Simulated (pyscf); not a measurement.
Thermochemistry of product channels of `[CH3][In]([CH3])[Cl]` on the singlet surface, in kJ/mol, from ωB97M-D3(BJ)/def2-TZVP energies (ideal gas, 1 atm, RRHO with modes under 100 cm⁻¹ raised to 100, one conformer, R ln 2 for chiral ones without a mode under 150 cm⁻¹). Single points on ωB97X-D3(BJ)/def2-SVP structures (PySCF, gas phase).

```json
[
 {"products": "`[CH3][CH3]` + `[Cl][In]` [singlet]", "ΔE": "-70.8", "ΔH(298 K)": "-64.3", "ΔG(900 K)": "-149.1", "ΔG(1200 K)": "-172.4"},
 {"products": "`[CH3][CH2][InH][Cl]`", "ΔE": "+38.6", "ΔH(298 K)": "+35.2", "ΔG(900 K)": "+54.5", "ΔG(1200 K)": "+61.5"}
]
```

These are energies of the channels, which say nothing of barriers. Elements past Kr carry the def2 core potentials, without spin-orbit coupling.
